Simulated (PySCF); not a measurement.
Gas-phase reaction: 3 AlH(CH₃)₂ + 3 C₅H₆ (cyclopentadiene) ⇌ 3 Al(CH₃)₃ + 4 C₃H₃ (propargyl)

Energies from PySCF, thermal terms from the rigid-rotor harmonic-oscillator model, ideal gas at 1 bar. † marks an energy on the PBE0/def2-TZVP geometry and frequencies; other levels use their own. MP2 and CCSD(T) freeze the core. 6-31G* has spherical d functions here. Open shells (unrestricted): C₃H₃ (propargyl) (multiplicity 2); the rest are closed-shell singlets. Methyl groups turn as free rotors in AlH(CH₃)₂, Al(CH₃)₃. AlH(CH₃)₂: computed as isolated molecules; such fragments, hydroxides, amides, oligomers or adducts are transient or little studied in the gas. MP2 isn't extrapolated to the basis-set limit; its ΔH°(298 K) is 1019.6 kJ in def2-SVP and 990.0 kJ in def2-TZVPP. CCSD(T) isn't extrapolated to the basis-set limit. The harmonic model lacks anharmonicity and excited electronic states, which grow with temperature; levels with a mode under 35 cm⁻¹ are left out. Warning, large T1 diagnostic: C₃H₃ (propargyl) (CCSD(T)/def2-SVP†). Warning, spin contamination: C₃H₃ (propargyl) (CCSD(T)/def2-SVP†, HF/6-31G*, MP2/def2-TZVPP†).

| level | ΔE electronic, kJ | ΔH°(298 K), kJ | ΔS°(298 K), J/K | ΔG°(2500 K), kJ |
|---|---|---|---|---|
| BLYP/def2-TZVP† | 697 | 651 | 306 | -192 |
| CCSD(T)/def2-SVP† | 910 | 864 | 306 | 21 |
| HF/6-31G* | 621 | 550 | 313 | -351 |
| MP2/def2-TZVPP† | 1037 | 990 | 306 | 148 |
| PBE/def2-SVP | 897 | 855 | 308 | 20 |
| PBE0/def2-SVP† | 923 | 877 | 306 | 34 |
| PBE0/def2-TZVP | 861 | 814 | 306 | -28 |
| r2SCAN/def2-TZVP† | 773 | 726 | 306 | -116 |
| ωB97M-V/def2-TZVP† | 862 | 816 | 306 | -27 |
| ωB97X-V/def2-TZVP† | 888 | 841 | 306 | -1 |
ΔH° is lowest at HF/6-31G* and highest at MP2/def2-TZVPP†. No reference value is set beside these.
